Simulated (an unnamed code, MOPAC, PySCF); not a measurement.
Process, species as SMILES: O=C=N + C (CH4) -> C=N (CH3N) + C=O (CH2O)

Wanted: bond separation energy (enthalpy at 298 K), in kcal/mol. Conventions: dispersion terms only where a functional's name holds one; frozen cores in correlated levels; spin-orbit terms left out; non-relativistic. Basis-set limits of correlation are two-point, X^-3; Hartree-Fock from the larger set. Ab initio and DFT rows: single points at B3LYP-D3(BJ) geometries (unnamed code), with unscaled harmonic terms from B3LYP/6-31G* at its own minima. Semi-empirical rows: MOPAC heats of formation at their own minima for 298 K.

| species | coefficient | E at BP86/def2-SVP (PySCF), Eh | E at wB97M-V/def2-TZVPD (unnamed code), Eh | H(298 K) - E, kcal/mol | heat of formation at MNDO (MOPAC), kcal/mol |
|---|---|---|---|---|---|
| N=C=O | -1 | -168.56413 | -168.70813 | 15.99 | -10.83 |
| C (CH4) | -1 | -40.48104 | -40.49098 | 30.76 | -11.96 |
| C=N (CH3N) | +1 | -94.55546 | -94.62315 | 27.56 | 19.72 |
| C=O (CH2O) | +1 | -114.41489 | -114.50869 | 19.22 | -32.90 |

Coupled cluster (unnamed code) is a level with limits of its own, used here on species with T1 under 0.025 (0.045 for open shells) and stable references: CCSD(T)/CBS(cc-pVTZ,cc-pVQZ). Value to compare with, CCSD(T)/CBS(cc-pVTZ,cc-pVQZ) (unnamed code): 41.1 kcal/mol. 1 Eh = 627.5095 kcal/mol.

### Question
Work the quantity out at each level, and compare with CCSD(T)/CBS(cc-pVTZ,cc-pVQZ) (unnamed code).

### Answer

- BP86/def2-SVP: the sum of coefficient times E is 0.07482 Eh, or 46.95 kcal/mol; the thermal terms add 0.03. Result: 47.0 kcal/mol. Its difference against CCSD(T)/CBS(cc-pVTZ,cc-pVQZ) (unnamed code) is 5.9 kcal/mol.
- wB97M-V/def2-TZVPD: the sum of coefficient times E is 0.06727 Eh, or 42.21 kcal/mol; the thermal terms add 0.03. Result: 42.2 kcal/mol. Its difference against CCSD(T)/CBS(cc-pVTZ,cc-pVQZ) (unnamed code) is 1.1 kcal/mol.
- MNDO: the sum of coefficient times heat of formation is 9.61 kcal/mol; it needs no thermal term. Its difference against CCSD(T)/CBS(cc-pVTZ,cc-pVQZ) (unnamed code) is -31.5 kcal/mol.
